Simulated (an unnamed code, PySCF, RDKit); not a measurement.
Dimer: H2O (SMILES O) (first 3 atoms) with CH5N (SMILES CN); geometry from B3LYP-D3(BJ)/def2-TZVP.
(charge 0, multiplicity 1):
```tsv
atom	x (Å)	y (Å)	z (Å)
O	0.0363	0.4871	0.4608
H	-0.3013	0.5275	1.3802
H	-0.5208	-0.1525	0.0081
C	0.3512	-0.3833	3.8232
N	-0.5836	0.6038	3.2717
H	1.3349	-0.2235	3.3823
H	0.0244	-1.3830	3.5359
H	0.4481	-0.3528	4.9143
H	-0.3037	1.5452	3.5220
H	-1.5180	0.4652	3.6374
```

Counterpoise-corrected where a basis set is named; no monomer relaxation. Rows marked so take none. RDKit's UFF carries no charges.

Frozen-core correlation. CBS: X⁻³ extrapolation of the correlation energy, Hartree–Fock from the larger set. Rows in 6-31G*, STO-3G carry no dispersion term and start afresh at each structure (6-31G* with six Cartesian d functions). MP2/6-31G* freezes PySCF's default core.

Programs: unnamed code (Gaussian basis) for Hartree–Fock, density functionals and correlated methods; PySCF for 6-31G* rows, STO-3G rows, the dispersion terms; RDKit for the force fields.

| level | interaction energy (kJ/mol) |
|---|---|
| UFF | 123.5 |
| HF/STO-3G (no counterpoise) | -23.1 |
| HF/6-31G* (no counterpoise) | -27.7 |
| B3LYP-D3(BJ)/def2-TZVPPD | -32.6 |
| PBE0-D3(BJ)/def2-TZVPPD | -33.7 |
| wB97X-V/def2-TZVPPD | -30.9 |
| MP2/6-31G* (no counterpoise) | -37.7 |
| SCS-MP2/aug-cc-pVTZ | -26.6 |
| MP2/CBS(aug-cc-pVDZ, aug-cc-pVTZ) + ΔCCSD(T)/aug-cc-pVDZ | (withheld) |

Problem. Some entries are withheld; supply them.

Solution. 
- MP2/CBS(aug-cc-pVDZ, aug-cc-pVTZ) + ΔCCSD(T)/aug-cc-pVDZ, interaction energy (kJ/mol): -30.0

The unnamed code is an electronic-structure program.
